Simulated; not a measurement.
A nudged elastic band was laid between two geometries of BCl2H + H2 (6 atoms, charge 0, multiplicity 1).

All numbers below come from an electronic-structure code, RKS B3LYP-D4/def2-SVP.

- movable images: 5
- climbing image: yes
- spring: 5.0 eV/Å²
- optimiser: quadratic models (default)
- start path: through a guess of the saddle point
- force threshold: 0.03 eV/Å
- iteration limit: 60
- end points: relaxed

First end point:

```xyz
6
Properties=species:S:1:pos:R:3
B -0.030 0.550 0.106
Cl -0.029 1.002 1.794
H 1.004 0.289 -0.438
Cl -1.523 0.483 -0.798
H -0.314 -2.607 0.594
H -0.050 -2.366 1.264
```

Last end point:

```xyz
6
Properties=species:S:1:pos:R:3
B 0.013 -0.349 -0.557
Cl 0.195 -0.215 2.451
H 0.911 0.443 -0.626
Cl -1.625 0.221 -0.824
H 0.180 -1.529 -0.416
H -0.614 -1.220 2.493
```

**Question.** Which bonds break or form, and what moves?

**Answer.** Bonds broken: B1–Cl2, H5–H6. Bonds formed: B1–H5, Cl2–H6. BCl2H + H2 becomes BClH2 + ClH.

**Question.** Give the energies along the band, and the barrier.

**Answer.** The forces met the threshold. The highest image is number 3 of 0 to 6, 1.39 eV above the first end and 0.67 eV above the last; the last end lies 0.72 eV above the first. A vibrational analysis at the climbing image gives one clearly imaginary mode, 861i cm⁻¹: a first-order saddle point. The orbitals stay closed-shell, which can raise the energy where a bond breaks towards radicals; this wasn't checked here.

```
image  path coordinate (Å)  energy (eV)  B1–Cl2 (Å)  H5–H6 (Å)  B1–H5 (Å)
    0                 0.00         0.00        1.75       0.76       3.21
    1                 0.75         0.06        1.75       0.76       2.56
    2                 1.50         0.51        1.81       0.77       1.86
    3                 2.24         1.39        2.14       1.08       1.30
    4                 2.96         0.84        2.77       1.71       1.21
    5                 3.67         0.73        2.99       2.47       1.20
    6                 4.39         0.72        3.02       3.03       1.20
```

**Question.** What is the geometry of the highest image?

**Answer.** 
```xyz
6
Properties=species:S:1:pos:R:3:forces:R:3
B -0.083 -0.310 0.022 0.00 0.00 0.00
Cl -0.051 0.136 2.112 0.00 0.00 0.00
H 0.991 0.023 -0.380 0.00 0.00 0.00
Cl -1.591 0.218 -0.738 0.00 0.00 0.00
H -0.097 -1.583 0.261 0.00 0.00 0.00
H -0.111 -1.134 1.244 0.00 0.00 0.00
```

**Question.** What are the harmonic wavenumbers there?

**Answer.** 861i, 203, 535, 691, 787, 900, 973, 1111, 1338, 1562, 2182, 2695 cm⁻¹.

The band took 25 iterations and of the order of 4 core-minutes.

Run time: 3.5 min on 1 thread of Arm Neoverse V1 (shared host), peak memory 0.12 GiB.
